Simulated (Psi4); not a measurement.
**TPSS/aug-cc-pVDZ (sweep point 4) run of PF3 (SMILES FP(F)F)**

Aim: the vertical ionisation energy of PF3 at TPSS/aug-cc-pVDZ (sweep point 4), from 2 runs. 

Program for the calculation: Psi4 1.11.

## 1. The system as given

The species is PF3 (4 atoms), meant as a singlet with charge 0. As SMILES, `FP(F)F`. Geometry: relaxed at GFN2-xTB.

Bond lengths: P1–F2 1.597 Å, P1–F3 1.598 Å, P1–F4 1.598 Å. Angles: F2–P1–F3 94.0°, F2–P1–F4 93.9°, F3–P1–F4 94.0°.

## 2. The energy at TPSS/aug-cc-pVDZ (sweep point 4)

Input file f3p.inp:

```
memory 1600 mb

molecule mol {
  0 1
  P     -0.00874943     0.00961871     1.21375219
  F      2.55039328    -0.05586030    -0.38389786
  F     -1.22546849     2.23034926    -0.43121660
  F     -1.31619425    -2.18410766    -0.39863773
  units bohr
  symmetry c1
}

set globals {
  basis                aug-cc-pVDZ
  puream               true
  scf_type             pk
  dft_radial_points    99
  dft_spherical_points 590
}

energy('tpss')
print_variables()
```

Command:

```sh
$ psi4 -n 1 f3p.inp f3p.out
```

f3p.out:

```text
[...]
  Running in c1 symmetry.
[...]
  Nuclear repulsion =  189.190298270883147
[...]
  Multiplicity = 1
[...]
  Nalpha       = 21
  Nbeta        = 21
[...]
    Number of basis functions: 96
[...]
   @RKS iter   1:  -640.93318034404172   -1.31451e-01   6.34308e-03 ADIIS/DIIS
[...]
   @RKS iter   8:  -641.05069942861746   -2.11624e-08   2.73459e-07 DIIS
[...]
    Orbital Energies [Eh]
    ---------------------
    Doubly Occupied:
       1A    -76.797569     2A    -24.473239     3A    -24.472988
       4A    -24.472869     5A     -6.536503     6A     -4.717665
       7A     -4.717657     8A     -4.709555     9A     -1.204832
      10A     -1.152117    11A     -1.151744    12A     -0.624416
      13A     -0.506905    14A     -0.506763    15A     -0.473460
      16A     -0.430336    17A     -0.430233    18A     -0.388514
      19A     -0.388326    20A     -0.377122    21A     -0.310636
[...]
  @RKS Final Energy:  -641.05069942861746
   => Energetics <=
    Nuclear Repulsion Energy =            189.1902982708831473
    One-Electron Energy =               -1265.4764814288496382
    Two-Electron Energy =                 489.9469882099200504
    DFT Exchange-Correlation Energy =     -54.7115044805710866
    Empirical Dispersion Energy =           0.0000000000000000
    VV10 Nonlocal Energy =                  0.0000000000000000
    Total Energy =                       -641.0506994286174631
[...]
 Multipole Moments:
 ------------------------------------------------------------------------------------
     Multipole            Electronic (a.u.)      Nuclear  (a.u.)        Total (a.u.)
 ------------------------------------------------------------------------------------
 L = 1.  Multiply by 2.5417464519 to convert [e a0] to [Debye]
 Dipole X            :          0.0005421           -0.0024701           -0.0019281
 Dipole Y            :          0.0024027            0.0027170            0.0051198
 Dipole Z            :          0.2262169            0.3428508            0.5690677
 Magnitude           :                                                    0.5690940
[...]
```

It took 19 s on 1 thread of AMD EPYC 9R14 (Zen 4), shared host; peak memory 0.94 GiB.

## 3. The doublet cation, same level

Input file job.inp:

```
memory 1.6 GB

molecule molecule1 {
  1 2
  P     -0.00874943     0.00961871     1.21375219
  F      2.55039328    -0.05586030    -0.38389786
  F     -1.22546849     2.23034926    -0.43121660
  F     -1.31619425    -2.18410766    -0.39863773
  units bohr
  symmetry c1
}

set reference uks
set puream true
set scf_type pk
set dft_radial_points 99
set dft_spherical_points 590
set maxiter 150

energy("tpss/aug-cc-pVDZ")
print_variables()
```

Command:

```sh
$ psi4 -n 1 job.inp job.out
```

job.out:

```text
[...]
  Running in c1 symmetry.
[...]
  Nuclear repulsion =  189.190298270883147
[...]
  Multiplicity = 2
[...]
  Nalpha       = 21
  Nbeta        = 20
[...]
    Number of basis functions: 96
[...]
   @UKS iter   1:  -640.47730667764017    3.24423e-01   5.87370e-03 ADIIS/DIIS
[...]
   @UKS iter  10:  -640.60119743223720   -1.30808e-08   7.54255e-07 DIIS
[...]
   @S^2 Observed:                7.527636385E-01
[...]
    Orbital Energies [Eh]
    ---------------------
    Alpha Occupied:
       1A    -77.166073     2A    -24.778760     3A    -24.778605
       4A    -24.778505     5A     -6.896930     6A     -5.077218
       7A     -5.077212     8A     -5.076821     9A     -1.500253
      10A     -1.446358    11A     -1.446040    12A     -0.930109
      13A     -0.800095    14A     -0.799978    15A     -0.772863
      16A     -0.715805    17A     -0.715691    18A     -0.671812
      19A     -0.671676    20A     -0.658904    21A     -0.651376
    Alpha Virtual:
      22A     -0.367205    23A     -0.367046    24A     -0.214251
      25A     -0.167334    26A     -0.111571    27A     -0.111546
[...]
  @UKS Final Energy:  -640.60119743223720
   => Energetics <=
    Nuclear Repulsion Energy =            189.1902982708831473
    One-Electron Energy =               -1252.5290536475094996
    Two-Electron Energy =                 477.0478864629516806
    DFT Exchange-Correlation Energy =     -54.3103285185625921
    Empirical Dispersion Energy =           0.0000000000000000
    VV10 Nonlocal Energy =                  0.0000000000000000
    Total Energy =                       -640.6011974322371998
[...]
 Multipole Moments:
 ------------------------------------------------------------------------------------
     Multipole            Electronic (a.u.)      Nuclear  (a.u.)        Total (a.u.)
 ------------------------------------------------------------------------------------
 L = 1.  Multiply by 2.5417464519 to convert [e a0] to [Debye]
 Dipole X            :         -0.0060644           -0.0024701           -0.0085345
 Dipole Y            :          0.0080743            0.0027170            0.0107914
 Dipole Z            :          0.9766493            0.3428508            1.3195001
 Magnitude           :                                                    1.3195718
[...]
```

Run time: 35 s. Hardware: 1 thread of AMD EPYC 9R14 (Zen 4), shared host; peak memory 0.94 GiB.

## 4. Outcome

Level: TPSS/aug-cc-pVDZ (sweep point 4).

| quantity | value |
| --- | --- |
| singlet PF3: total energy | -641.05070 Eh |
| singlet PF3: dipole moment | 1.45 D |
| singlet PF3: HOMO energy | -8.45 eV |
| singlet PF3: LUMO energy | -1.65 eV |
| singlet PF3: HOMO–LUMO gap | 6.80 eV |
| doublet cation: total energy | -640.60120 Eh |
| doublet cation: HOMO energy (highest over α and β) | -17.72 eV |
| doublet cation: LUMO energy (lowest over α and β) | -15.94 eV |
| doublet cation: ⟨S²⟩ | 0.753 |
| vertical ionisation energy (to the doublet cation) | 12.232 eV |

Removing an electron at fixed nuclei costs 12.23 eV (282 kcal/mol). −ε(HOMO) before ionisation, 8.45 eV, is 3.78 eV below this ionisation energy.
